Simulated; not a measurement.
## Nudged elastic band run: CH6AlF

The input (input.yaml):

```yaml
crystal:
  periodic: [false, false, false]
  atoms:
    - { symbol: Al, position_ang: [-0.469099, -0.921666, 0.21657] }
    - { symbol: C, position_ang: [-0.331904, 1.045932, -0.016935] }
    - { symbol: H, position_ang: [-1.117654, -1.774109, -0.959043] }
    - { symbol: H, position_ang: [-0.415334, -1.507624, 1.694112] }
    - { symbol: H, position_ang: [1.777657, -0.173654, -0.454522] }
    - { symbol: F, position_ang: [1.571394, -1.076806, -0.30833] }
    - { symbol: H, position_ang: [0.380601, 1.534727, 0.673944] }
    - { symbol: H, position_ang: [-1.31156, 1.509985, 0.201507] }
    - { symbol: H, position_ang: [-0.084003, 1.363215, -1.047304] }
basis:
  gaussian: { orbitals: def2-SVP }
hamiltonian:
  xc: b3lyp
  dispersion: d4
neb:
  order_check: false
  images: 7
  f_tol: 0.2
  max_iterations: 60
  final_atoms:
    - { symbol: Al, position_ang: [-0.16120481, -1.53728697, 0.19684929] }
    - { symbol: C, position_ang: [0.08119344, 1.27236052, -0.15119887] }
    - { symbol: H, position_ang: [-1.18959634, -1.68795239, -0.98763472] }
    - { symbol: H, position_ang: [-0.5163768, -1.43596402, 1.72880992] }
    - { symbol: H, position_ang: [0.89484292, 0.54313643, -0.29699536] }
    - { symbol: F, position_ang: [1.46150962, -1.73893463, -0.18516878] }
    - { symbol: H, position_ang: [0.40355334, 1.99809178, 0.60742313] }
    - { symbol: H, position_ang: [-0.85960082, 0.81379217, 0.19689564] }
    - { symbol: H, position_ang: [-0.11422255, 1.77275711, -1.10898126] }
  initial_path:
    images:
      - { positions_ang: [[-0.469099, -0.921666, 0.21657], [-0.331904, 1.045932, -0.016935], [-1.117654, -1.774109, -0.959043], [-0.415334, -1.507624, 1.694112], [1.777657, -0.173654, -0.454522], [1.571394, -1.076806, -0.30833], [0.380601, 1.534727, 0.673944], [-1.31156, 1.509985, 0.201507], [-0.084003, 1.363215, -1.047304]] }
      - { positions_ang: [[-0.44238361, -0.98112273, 0.20767442], [-0.24632163, 1.05527002, -0.03669362], [-1.10951784, -1.83030193, -0.94027645], [-0.48119514, -1.49182426, 1.68546147], [1.56165759, -0.12112016, -0.41296551], [1.59176121, -1.03811164, -0.32896068], [0.43067235, 1.57571394, 0.65614739], [-1.24052008, 1.41034937, 0.22000971], [-0.06405485, 1.4211474, -1.05039774]] }
      - { positions_ang: [[-0.41566821, -1.04057947, 0.19877885], [-0.16073927, 1.06460805, -0.05645223], [-1.10138168, -1.88649487, -0.9215099], [-0.54705628, -1.47602453, 1.67681095], [1.34565817, -0.06858632, -0.37140901], [1.61212843, -0.99941729, -0.34959136], [0.4807437, 1.61670088, 0.63835078], [-1.16948017, 1.31071374, 0.23851242], [-0.0441067, 1.4790798, -1.05349148]] }
      - { positions_ang: [[-0.38895282, -1.1000362, 0.18988327], [-0.0751569, 1.07394607, -0.07621085], [-1.09324551, -1.9426878, -0.90274335], [-0.61291742, -1.46022479, 1.66816042], [1.12965876, -0.01605248, -0.32985252], [1.63249564, -0.96072293, -0.37022204], [0.53081505, 1.65768782, 0.62055417], [-1.09844025, 1.21107811, 0.25701513], [-0.02415855, 1.5370122, -1.05658522]] }
      - { positions_ang: [[-0.36223742, -1.15949294, 0.18098769], [0.01042547, 1.08328409, -0.09596946], [-1.08510935, -1.99888073, -0.8839768], [-0.67877856, -1.44442506, 1.65950989], [0.91365935, 0.03648136, -0.28829603], [1.65286285, -0.92202857, -0.39085272], [0.5808864, 1.69867476, 0.60275756], [-1.02740033, 1.11144248, 0.27551784], [-0.0042104, 1.5949446, -1.05967897]] }
      - { positions_ang: [[-0.31197927, -1.25394145, 0.18495309], [0.02811746, 1.1305532, -0.10977682], [-1.1112311, -1.92114865, -0.90989128], [-0.63817812, -1.4423098, 1.6768349], [0.90895524, 0.16314513, -0.29047086], [1.60502454, -1.12625509, -0.33943173], [0.53655313, 1.77352901, 0.60392395], [-0.98545045, 1.03702991, 0.25586229], [-0.03171344, 1.63939773, -1.07200454]] }
      - { positions_ang: [[-0.26172112, -1.34838995, 0.18891849], [0.04580946, 1.17782231, -0.12358417], [-1.13735284, -1.84341656, -0.93580576], [-0.59757768, -1.44019454, 1.69415991], [0.90425113, 0.28980889, -0.29264569], [1.55718623, -1.3304816, -0.28801075], [0.49221987, 1.84838327, 0.60509034], [-0.94350058, 0.96261733, 0.23620674], [-0.05921648, 1.68385086, -1.08433011]] }
      - { positions_ang: [[-0.21146297, -1.44283846, 0.19288389], [0.06350145, 1.22509142, -0.13739152], [-1.16347459, -1.76568448, -0.96172024], [-0.55697724, -1.43807928, 1.71148491], [0.89954703, 0.41647266, -0.29482052], [1.50934792, -1.53470812, -0.23658976], [0.4478866, 1.92323753, 0.60625673], [-0.9015507, 0.88820475, 0.21655119], [-0.08671951, 1.72830399, -1.09665568]] }
      - { positions_ang: [[-0.16120481, -1.53728697, 0.19684929], [0.08119344, 1.27236052, -0.15119887], [-1.18959634, -1.68795239, -0.98763472], [-0.5163768, -1.43596402, 1.72880992], [0.89484292, 0.54313643, -0.29699536], [1.46150962, -1.73893463, -0.18516878], [0.40355334, 1.99809178, 0.60742313], [-0.85960082, 0.81379217, 0.19689564], [-0.11422255, 1.77275711, -1.10898126]] }
```

Launched with:

```bash
$ dft run input.yaml --threads 2 --pin off --max-ram 3072MiB --backend cpu --events-out ev --progress --plain --runs-dir out
```

Output, in part (warnings, iteration lines, the closing report on the highest movable image, with atoms numbered from 0):

```
NEB end point (image 0): max|allowed force component| = 1.234e-2 eV/Å (the criterion of neb.relax_end_points is 4.000e-2)
NEB end point (image 8): max|allowed force component| = 8.557e-3 eV/Å (the criterion of neb.relax_end_points is 4.000e-2)
NEB iter   1: max|band force component| = 3.085e0 eV/Å  barrier→ = 0.3715 eV  barrier← = 2.1004 eV  Δτ_max = 0.2000 Å  (199 SCF iters)
NEB iter   2: max|band force component| = 1.832e0 eV/Å  barrier→ = 0.1372 eV  barrier← = 1.8660 eV  Δτ_max = 0.1616 Å  (169 SCF iters)
NEB iter   3: max|band force component| = 1.978e0 eV/Å  barrier→ = 0.0919 eV  barrier← = 1.8207 eV  Δτ_max = 0.0750 Å  (171 SCF iters)
NEB iter   4: max|band force component| = 4.553e-1 eV/Å  barrier→ = 0.0905 eV  barrier← = 1.8193 eV  CI = image 3  Δτ_max = 0.0278 Å  (167 SCF iters)
NEB iter   5: max|band force component| = 1.006e-1 eV/Å  barrier→ = 0.0919 eV  barrier← = 1.8207 eV  CI = image 3  Δτ_max = 0.0000 Å  (334 SCF iters)
Total energy: -10444.37635743 eV, -383.8237516828 hartree
Atom 0 at    -0.352437    -1.039920     0.186468 Å, force     0.021287    -0.011006     0.004167 eV/Å
Atom 1 at    -0.098323     0.999159    -0.083416 Å, force     0.008669     0.024365     0.000406 eV/Å
Atom 2 at    -1.124441    -1.749513    -0.995028 Å, force    -0.001781     0.012253    -0.004146 eV/Å
Atom 3 at    -0.469271    -1.457258     1.705520 Å, force    -0.000980    -0.000348     0.003450 eV/Å
Atom 4 at     1.160350    -0.008999    -0.283352 Å, force    -0.033608     0.033197     0.026187 eV/Å
Atom 5 at     1.557578    -0.976294    -0.277811 Å, force     0.021548    -0.054953    -0.009654 eV/Å
Atom 6 at     0.506096     1.617618     0.603130 Å, force     0.002068    -0.001523    -0.014896 eV/Å
Atom 7 at    -1.142239     1.187320     0.241714 Å, force    -0.015531    -0.011544     0.003022 eV/Å
Atom 8 at    -0.037214     1.427886    -1.097226 Å, force    -0.001671     0.009559    -0.008537 eV/Å
Dipole moment:     0.043188     0.329503    -0.042886 e Å
```

The forces met the threshold. The threshold of 0.2 eV/Å is loose, so the images may lie well off the minimum-energy path. Another band between the same ends (7 images) ends at a top of the same energy, where a vibrational analysis finds 2 clearly imaginary modes. The orbitals stay closed-shell, which can raise the energy where a bond breaks towards radicals; this wasn't checked here.

Final band (atoms are numbered from 1 in the order of the input):

```
image  path coordinate (Å)  energy (eV)  Al1–C2 (Å)  H5–F6 (Å)  C2–H5 (Å)
    0                 0.00        0.000        1.99       0.94       2.48
    1                 0.30        0.011        2.00       0.95       2.17
    2                 0.60        0.051        2.02       0.97       1.89
    3                 0.89        0.092        2.07       1.05       1.62
    4                 1.20       -0.246        2.17       1.31       1.34
    5                 1.51       -1.084        2.32       1.59       1.15
    6                 1.82       -1.542        2.52       1.85       1.11
    7                 2.13       -1.698        2.69       2.11       1.10
    8                 2.44       -1.729        2.84       2.35       1.10
```

Time of the run: 50 s on 2 threads of Arm Neoverse V1, on a shared host, peak memory 0.14 GiB.
